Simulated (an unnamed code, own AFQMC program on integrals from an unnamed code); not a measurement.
C$_{3}$H$_{10}$GaN, singlet → C₃H₁₀GaN, triplet

```xyz
15

C     1.1463   -0.4262    1.8442
C     1.3218    0.2450    0.4838
Ga   -0.2917    0.2655   -0.6630
C    -1.7570   -1.0507   -0.6087
N    -0.4320    1.6146   -1.8791
H     2.0838   -0.4439    2.4256
H     0.8096   -1.4711    1.7461
H     0.3957    0.0906    2.4643
H     2.1138   -0.2681   -0.0918
H     1.6772    1.2830    0.6025
H    -2.2357   -1.0549    0.3837
H    -1.3745   -2.0686   -0.7861
H    -2.5302   -0.8377   -1.3617
H     0.2485    2.3556   -1.9958
H    -1.1974    1.7163   -2.5347
```

E(triplet, charge +0) − E(singlet, charge +0) at this geometry, on RHF and UHF determinants.

Basis def2-SVP. Noble-gas cores (and the filled d shells of Ga–Kr and In–Xe) are frozen. The unnamed code and our own AFQMC program on the same integrals; the CISD trial comes from CCSD amplitudes, and released means the phaseless constraint is let go. ± is one standard error of the sampling. No spin–orbit coupling. The errors of all members are added in quadrature.

No full CI on the walks' own integrals is used here. The released AFQMC energy serves as the reference, which it does only where one determinant dominates, the energy is flat over the last release times and near the phaseless one (40 meV or 2 meV an electron, half that with transition metals). On small molecules, where full CI could be run and the noise was under 10 meV, such values lay within 10 meV of it in 19 cases of 20, a flattering rate, since the rule was set on those same cases; what remains of the bias isn't in the error bar. Each member takes its own surest rung, up to full CI.

Errors are counted within def2-SVP, not against nature.

Cautions: inner d shell frozen; no relativity below Rb; no spin-orbit coupling; C₃H₁₀GaN (singlet): the released value is read at 0.90 1/Eh with a noise of 18 meV, more than in the cases checked (meV from the phaseless value at times in 1/Eh: -11 ± 17 at 0.21, 8 ± 13 at 0.42, 14 ± 18 at 0.63, 9 ± 18 at 0.90); C₃H₁₀GaN (triplet): another spin lies lower, the released value is read at 0.63 1/Eh with a noise of 29 meV, more than in the cases checked, later times being too noisy (meV from the phaseless value at times in 1/Eh: -27 ± 26 at 0.21, -35 ± 29 at 0.42, -30 ± 29 at 0.63, -60 ± 56 at 0.90); the upper state may be diffuse, so the gap hangs on the basis.

| level | vertical spin gap (kcal/mol) |
| --- | --- |
| CCSD | 125.4 |
| MP2 | 131.3 |

(1) From these cheaper values, estimate the vertical spin gap at the reference level in def2-SVP.

(1) 127.0 ± 0.8 kcal/mol (AFQMC with the constraint released in def2-SVP).

| level | vertical spin gap (kcal/mol) | error against released AFQMC (kcal/mol) |
| --- | --- | --- |
| HF | 108.6 | -18.5 ± 0.8 |
| CCSD(T) | 126.1 | -0.9 ± 0.8 |
| ph-AFQMC/CISD | 127.9 ± 0.6 | 0.9 ± 1.0 |

Correlation beyond CCSD(T) changes it by less than twice the noise. The perturbative (T) step is worth +0.7 kcal/mol.

Released energies are given only where the last usable release times agree within the noise; a slower fall can still hide under it.

Time and hardware: timed runs behind this (inputs of 15 atoms) on AMD EPYC 7R13 (Zen 3). For example: CCSD(T)/def2-SVP in the unnamed code (2 runs), 2 to 29 s each on one NVIDIA H100 GPU, with one thread. Each time covers all that its run computed. The hosts and some GPUs were shared with other jobs. The unnamed code was a development build.
